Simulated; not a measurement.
Program: an electronic-structure code.

The input (input.yaml):

```yaml
crystal:
  periodic: [false, false, false]
  atoms:
    - { symbol: B, position_ang: [-1.540996, -0.432709, -0.641087] }
    - { symbol: Si, position_ang: [0.187687, 0.212873, 0.063259] }
    - { symbol: O, position_ang: [1.120429, -1.069233, 0.590601] }
    - { symbol: H, position_ang: [-2.561783, -0.022314, -1.12674] }
    - { symbol: H, position_ang: [0.892725, 0.974989, -1.024338] }
    - { symbol: H, position_ang: [-0.079896, 1.175692, 1.186656] }
    - { symbol: H, position_ang: [1.981823, -0.839299, 0.95164] }
magnetization:
  spin_polarized: true
  initial_magnetization: 1
basis:
  gaussian: { orbitals: def2-SVP }
hamiltonian:
  xc: pbe0
neb:
  order_check: false
  images: 1
  f_tol: 0.05
  max_iterations: 8
  climbing: false
  final_atoms:
    - { symbol: B, position_ang: [-1.58258877, 0.07821177, -0.71610844] }
    - { symbol: Si, position_ang: [0.20669992, 0.32951081, 0.05909039] }
    - { symbol: O, position_ang: [0.96335562, -1.08585451, 0.5343026] }
    - { symbol: H, position_ang: [-2.49439177, -0.63939723, -1.02417362] }
    - { symbol: H, position_ang: [1.03209387, 1.0506005, -0.96667867] }
    - { symbol: H, position_ang: [0.02176236, 1.26039954, 1.22397508] }
    - { symbol: H, position_ang: [1.85305777, -0.99347188, 0.88958366] }
  initial_path:
    images:
      - { positions_ang: [[-1.540996, -0.432709, -0.641087], [0.187687, 0.212873, 0.063259], [1.120429, -1.069233, 0.590601], [-2.561783, -0.022314, -1.12674], [0.892725, 0.974989, -1.024338], [-0.079896, 1.175692, 1.186656], [1.981823, -0.839299, 0.95164]] }
      - { positions_ang: [[-1.42418639, -0.21283824, -0.93854064], [0.16082332, 0.34981876, -0.02630915], [0.91288666, -1.01646317, 0.49706569], [-2.53692855, -0.47544959, -0.75319029], [1.07714945, 1.08854869, -0.92704509], [0.08052086, 1.23601999, 1.16315337], [1.72972366, -0.96963745, 0.98485711]] }
      - { positions_ang: [[-1.58258877, 0.07821177, -0.71610844], [0.20669992, 0.32951081, 0.05909039], [0.96335562, -1.08585451, 0.5343026], [-2.49439177, -0.63939723, -1.02417362], [1.03209387, 1.0506005, -0.96667867], [0.02176236, 1.26039954, 1.22397508], [1.85305777, -0.99347188, 0.88958366]] }
  spring: -5.0
```

Launched with:

```bash
$ dft run input.yaml --threads 1 --pin off --max-ram 2048MiB --backend cpu --events-out ev --progress --plain --runs-dir out
```

Task: What does the program answer?

Result: The program refused the input.

```
Error: invalid value for `neb.spring`: must be finite and > 0; got -5 eV/Å²
```

Run time: the PBE0/def2-SVP path search behind this (7 atoms in its input) lasted 0.02 s of wall time on one thread of Arm Neoverse N1. The host was shared with other jobs. The program was a development build.
